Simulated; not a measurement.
Program: an electronic-structure code.

Input file:

```yaml
crystal:
  periodic: [false, false, false]
  atoms:
    - { symbol: B, position_ang: [-0.012632, 0.015949, 0.067874] }
    - { symbol: "N", position_ang: [-0.016475, -0.001696, 1.462947] }
    - { symbol: H, position_ang: [-0.868066, -0.091346, 2.019559] }
    - { symbol: H, position_ang: [0.840711, 0.07478, 2.009974] }
    - { symbol: H, position_ang: [1.024065, 0.124301, -0.552226] }
    - { symbol: Cl, position_ang: [-1.547903, -0.121987, -0.823127] }
basis:
  gaussian: { orbitals: def2-SVP }
hamiltonian:
  xc: pbe
  dispersion: d4
md:
  timestep: 0.5
  n_steps: 25
  ensemble: nvt_langevin
  temperature: 300.0
  initial_velocities: maxwell_boltzmann
  seed: 528035
  masses: [{ species: H, mass: 2.014 }]
  temperature_schedule: [{ n_steps: 500, end_temperature: 100.0 }]
```

Command:

```bash
$ dft run input.yaml --threads 1 --pin off --max-ram 2048MiB --backend cpu --events-out ev --progress --plain --runs-dir out
```

Q: What happens when this is run?

A: The input was rejected before any iteration.

```
Error: invalid value for `md.temperature_schedule`: takes 500 steps (the sum of its n_steps), more than the run's md.n_steps: 25 — raise that, or shorten the schedule
```

The PBE-D4/def2-SVP dynamics run behind this (6 atoms in its input) lasted 0.03 s of wall time on one thread of Arm Neoverse V1. The host was shared, so the time is rough. The program was a development build.
